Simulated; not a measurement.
System: ketene, C2H2O, net charge 0, singlet state. SMILES: C=C=O
Coordinates optimised at B3LYP-D3(BJ)/def2-TZVP:
```xyz
5

C      0.0091     0.0017    -1.2056
C     -0.0008    -0.0001     0.1027
H      0.0282     0.9401    -1.7377
H     -0.0018    -0.9351    -1.7406
O     -0.0096    -0.0018     1.2620
```

Wanted: enthalpy of formation at 298 K, in kcal/mol. Conventions: open shells spin-unrestricted; non-relativistic; dispersion terms only where a functional's name holds one; spin-orbit terms left out; 6-31G* and kin with 6d, 5d where marked. First-principles rows: single points at B3LYP-D3(BJ) geometries, with unscaled harmonic terms from B3LYP/6-31G* at its own minima, enthalpies of formation by atomisation with measured atoms.

```csv
species,coefficient,"E at B3LYP/6-31G*, Eh","E at B3LYP/def2-TZVPD, Eh","H(298 K) - E, kcal/mol"
C=C=O,+1,-152.59811,-152.66995,22.72
C atom,-2,-37.84628,-37.85953,-
H atom,-2,-0.50027,-0.50215,-
O atom,-1,-75.06062,-75.09698,-
```

The atoms take no thermal term, since their enthalpies of formation at 0 K are used: the result is the sum of coefficient times E, plus the molecule's thermal term, plus number times (enthalpy of formation minus H(298) - H(0)) over the atoms. Measured values of the atoms (G2/97 table in ASE), kcal/mol:

| atom | number | enthalpy of formation of the gas at 0 K | H(298) - H(0) of the element's standard state |
|---|---|---|---|
| C | 2 | 169.98 | 0.25 |
| H | 2 | 51.63 | 1.01 |
| O | 1 | 58.99 | 1.04 |

Measured values: Active Thermochemical Tables 1.112 (ions: stationary electron), as tabulated in the package chemicals; they hold spin-orbit and core effects, anharmonicity.  Value to compare with, the measured value: -11.6 kcal/mol. 1 Eh = 627.5095 kcal/mol.

**Question.** Compute it at each level from the table, and compare with the measured value.

**Answer.** 
- B3LYP/6-31G*: the sum of coefficient times E is -0.84439 Eh, or -529.86 kcal/mol; the thermal terms add 22.72; the atoms' measured terms add 498.65. Result: -8.5 kcal/mol. Its error against the measured value is 3.1 kcal/mol.
- B3LYP/def2-TZVPD: the sum of coefficient times E is -0.84961 Eh, or -533.14 kcal/mol; the thermal terms add 22.72; the atoms' measured terms add 498.65. Result: -11.8 kcal/mol. Its error against the measured value is -0.2 kcal/mol.
